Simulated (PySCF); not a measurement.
Gas-phase reaction: 4 CH3Cl + 4 C3H4 (propyne) ⇌ 2 t-C2H2Cl2 + 3 C4H8 (trans-2-butene)

Computed with PySCF (xtb for GFN2) and rigid-rotor harmonic-oscillator thermochemistry at 1 bar. † marks an energy on the PBE0/def2-TZVP geometry and frequencies; other levels use their own. MP2 freezes the core. All species are closed-shell singlets. B3LYP is the form with VWN-RPA correlation. MP2 isn't extrapolated to the basis-set limit; its ΔH°(298 K) is -477.9 kJ in def2-SVP and -430.2 kJ in def2-TZVPP. The harmonic model lacks anharmonicity and excited electronic states, which grow with temperature; levels with a mode under 35 cm⁻¹ are left out. Internal rotation in C4H8 (trans-2-butene) is treated as a harmonic vibration of one conformer, which makes the entropy rough.

ΔH° and ΔS° at 298 K: B3LYP/def2-TZVP† -415 kJ, -467 J/K; GFN2-xTB -492 kJ, -462 J/K; MP2/def2-SVP† -478 kJ, -467 J/K; PBE/def2-SVP -557 kJ, -466 J/K; PBE/def2-TZVP† -489 kJ, -467 J/K.

Question: With the heat capacities included, give log10 K (1 bar) at 500, 1400, 1600, 2000, 2500 K from B3LYP/def2-TZVP†, GFN2-xTB, MP2/def2-SVP†, PBE/def2-SVP, PBE/def2-TZVP†.

Answer: 
```json
[
 {"T (K)": "500", "B3LYP/def2-TZVP†": "18.9", "GFN2-xTB": "27.2", "MP2/def2-SVP†": "25.5", "PBE/def2-SVP": "33.8", "PBE/def2-TZVP†": "26.7"},
 {"T (K)": "1400", "B3LYP/def2-TZVP†": "-8.4", "GFN2-xTB": "-5.3", "MP2/def2-SVP†": "-6.0", "PBE/def2-SVP": "-2.9", "PBE/def2-TZVP†": "-5.6"},
 {"T (K)": "1600", "B3LYP/def2-TZVP†": "-10.1", "GFN2-xTB": "-7.4", "MP2/def2-SVP†": "-8.1", "PBE/def2-SVP": "-5.4", "PBE/def2-TZVP†": "-7.7"},
 {"T (K)": "2000", "B3LYP/def2-TZVP†": "-12.5", "GFN2-xTB": "-10.2", "MP2/def2-SVP†": "-10.9", "PBE/def2-SVP": "-8.6", "PBE/def2-TZVP†": "-10.6"},
 {"T (K)": "2500", "B3LYP/def2-TZVP†": "-14.3", "GFN2-xTB": "-12.4", "MP2/def2-SVP†": "-13.0", "PBE/def2-SVP": "-11.2", "PBE/def2-TZVP†": "-12.7"}
]
```
